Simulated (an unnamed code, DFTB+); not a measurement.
Loss of NH3: C2H8N2 → C2H5N + NH3

Species: C2H8N2 (ethylhydrazine) `CCNN`, singlet; C2H5N (ethanimine) `[H]/N=C\C`, singlet; NH3 (ammonia) `N`, singlet. This is a balance of energies; it says nothing on the path, which may need atoms to shift.

Shapes, held fixed at every level: PBE0-D4/def2-TZVP. Flexible molecules stand in one conformer, not always the lowest. Programs: unnamed code, DFTB+ 25.1. Electronic energies: no zero-point or thermal term.

Problem. Estimate ΔE of this reaction.

Solution. The highest level, CCSD(T)/CBS estimate, gives ΔE = -56.9 kJ/mol; the levels span -78.6 to -39.0. The column of differences is taken from that level and isn't an error. No measured value is set beside it here. The CBS estimate extrapolates MP2 from def2-TZVPP and def2-QZVPP and adds CCSD(T) − MP2 in the triple-zeta set, cores frozen. Core time is wall time times threads, on shared x86 and Arm servers, and rough.

```
               level                    kind  ΔE (kJ/mol)  less CCSD(T)/CBS estimate core time (sum over the molecules)
               DFTB1          semi-empirical        -78.6                      -21.7                                  –
       HF/def2-TZVPP            Hartree–Fock        -76.7                      -19.8                                  –
   PBE-D4/def2-TZVPP                     GGA        -44.2                      +12.7                              9.3 s
 B3LYP-D4/def2-TZVPP           global hybrid        -57.2                       -0.3                               13 s
  wB97M-V/def2-TZVPP  range-separated hybrid        -49.2                       +7.7                               32 s
  wB97X-V/def2-TZVPP  range-separated hybrid        -39.0                      +17.9                               22 s
   B2PLYP/def2-TZVPP           double hybrid        -64.3                       -7.4                               19 s
      MP2/def2-TZVPP     perturbation theory        -56.6                       +0.3                                  –
CCSD(T)/CBS estimate   coupled cluster or CI        -56.9                        0.0                            9.9 min
```

Cost, on various AMD EPYC and Intel Xeon processors (where recorded), for example: B3LYP-D4/def2-TZVPP single point in the unnamed code (3 runs, 4 to 12 atoms), 0.83 to 2.3 s each on 2 to 4 threads; wB97M-V/def2-TZVPP single point in the unnamed code (3 runs, 4 to 12 atoms), 1.9 to 5.5 s each on 2 to 4 threads; PBE0-D4/def2-TZVP vibrational analysis in the unnamed code (2 runs, 4 to 8 atoms), 7.5 to 29 s each on 2 threads. This isn't a like-for-like benchmark. Some hosts were shared, and the unnamed code was a development build.
